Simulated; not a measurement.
The same path of CH$_{4}$BS (7 atoms, charge 0, multiplicity 2) was run twice with different band settings. Lost on the way: S3–H7. Made: B2–H7.

Computed with UKS PBE-D4/STO-3G.

Relaxed end points:

```xyz
7
Properties=species:S:1:pos:R:3
C -0.875 0.447 -0.156
B 0.217 -0.603 0.270
S 1.935 -0.414 0.036
H -1.575 -0.003 -0.889
H -0.484 1.381 -0.608
H -1.498 0.737 0.713
H 2.340 -1.613 0.588
```

```xyz
7
Properties=species:S:1:pos:R:3
C -0.636 0.308 -0.109
B 0.740 -0.450 0.152
S 2.276 0.163 -0.266
H -1.282 -0.306 -0.767
H -0.533 1.307 -0.570
H -1.188 0.425 0.844
H 0.685 -1.515 0.670
```

Common settings: spring 5.0 eV/Å²; optimiser quadratic models (default); start path through a guess of the saddle point; force threshold 0.03 eV/Å; iteration limit 60; end points relaxed.

| run | movable images | climbing image |
| --- | --- | --- |
| 1 | 7 | yes |
| 2 | 3 | no |

What does each run give, and how far can it be trusted?

Run 1: converged after 15 iterations, highest image 1.178 eV above the first end. A vibrational analysis at the climbing image gives one clearly imaginary mode, 1709i cm⁻¹: a first-order saddle point.
Run 2: converged after 12 iterations, highest image 0.985 eV above the first end. Neighbouring images differ by up to 2.0 eV, so the band resolves the path poorly. No image climbed, so the highest image needn't sit at the top of the path. So few images can step over the top or miss a turn of the path.
Limits of this set-up: minimal basis.

Wall-clock times: PBE-D4/STO-3G relaxation (2 runs, 7 atoms), 9 to 28 s each; PBE-D4/STO-3G vibrational analysis, 36 s; PBE-D4/STO-3G path search (2 runs, 7 atoms), 50 s to 2.3 min each. They ran on one thread of Intel Xeon at 2.7 GHz. The times give a sense of scale, and aren't a controlled comparison. The hosts were shared with other jobs. The program was a development build.
